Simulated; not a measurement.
# How far each method lies from full CI for Be$_{2}$⁻, doublet

Geometry: a point of a stretch scan, not a stationary point.

```yaml
atoms:
  - { symbol: Be, position_ang: [0.0000, 0.0000, 0.0000] }
  - { symbol: Be, position_ang: [0.0000, 0.0000, 3.5540] }
```

Basis aug-cc-pVDZ. Only valence electrons are correlated (noble-gas cores frozen), which leaves 5 electrons in 44 orbitals. Prefix R: restricted or restricted open-shell reference; prefix U: unrestricted. Active spaces: pair = (3e, 3o) about the gap; valence = (5e, 8o) chosen from the atoms' valence shells.

Full CI is exact within this basis and frozen core; it isn't the basis-set limit. The frozen core follows each run's orbitals, which can shift R against U totals by a few meV.

HF rows are the lowest solutions found. Coupled cluster chose its determinant by trial CCSD, here up to 0.04 eV above the lowest Hartree–Fock solution of its kind, and MP2 stands on that determinant too. For open shells CISD is restricted-active-space CI with the open shells as a complete middle space.

The UHF ⟨S²⟩ is 1.046, the ⟨S²⟩ of the determinant under UCCSD is 0.818 and the T1 diagnostic (RCCSD) is 0.0374. The largest doubles amplitude (RCCSD) is 0.082. The T1 diagnostic (UCCSD) is 0.0373.

```json
{"level": "RMP2", "E − E(determinant under the R cluster runs) (eV)": "-1.8246"}
{"level": "UMP2", "E − E(determinant under the R cluster runs) (eV)": "-1.7894"}
{"level": "RCCSD", "E − E(determinant under the R cluster runs) (eV)": "-2.7365"}
{"level": "UCCSD", "E − E(determinant under the R cluster runs) (eV)": "-2.7390"}
{"level": "RCCSD(T)", "E − E(determinant under the R cluster runs) (eV)": "-2.8285"}
{"level": "UCCSD(T)", "E − E(determinant under the R cluster runs) (eV)": "-2.8267"}
```

Problem. Estimate how far full CI in aug-cc-pVDZ lies from RCCSD(T). The table doesn't fix it; the size of (T) and the diagnostics are the guide.

Solution. Full CI in aug-cc-pVDZ lies 1.53 mEh below RCCSD(T), which is 45 % of the (T) step (-3.38 mEh). T1 is raised, and the rest is a large part of (T).

The other levels:

| level | E − E(full CI) (mEh) | share of correlation (%) | wall time |
| --- | --- | --- | --- |
| RHF† | 104.11 | – | – |
| CISD† | 12.95 | – | 1.8 s |
| BCCD(T) | 1.58 | 98.51 | 5.5 s |
| RCCSDT | 0.25 | 99.77 | – |
| UCCSDT | 0.25 | 99.76 | – |
| RCCSDT(Q) | 0.07 | 99.93 | 16 s |
| UCCSDT(Q) | 0.07 | 99.93 | 26 s |
| CASSCF (valence space)† | 37.08 | – | – |
| NEVPT2 (valence space)† | 13.76 | – | 1.6 s |
| MRCISD (valence space)† | 3.54 | – | – |
| MRCISD+Q (valence space)† | 0.99 | – | 2.6 s |
| MRCISD+Q(relaxed) (valence space)† | -0.62 | – | 3.1 s |

A dagger marks rows that describe another state than the reference (another or a broken symmetry, a higher spin or other natural occupations), so the difference isn't the method's error.

The correlation energy at full CI, counted from the determinant under the R cluster runs, is -2.870 eV. That run took 2.2 min on 1 thread of Arm Neoverse V2, shared host over 1,575,140 determinants.

Run but not shown, since their state or frozen core can't be matched to the reference's or they repeat it: UHF, CASSCF (pair space), NEVPT2 (pair space), MRCISD (pair space), MRCISD+Q (pair space).

Times hold each run's SCF and search for its determinant on a shared host, so for small cases they say little of a method's own cost; they ran on 1 thread of Arm Neoverse V2.

The full-CI state has the irrep Ag of D2h, in the program's axes (one component, if the state is degenerate).

Natural occupations of full CI about the gap: 1.841 1.799 0.959 0.067 0.067 0.059 0.059 0.053 0.030 0.013; effectively unpaired electrons, Σ n²(2−n)², 1.29.
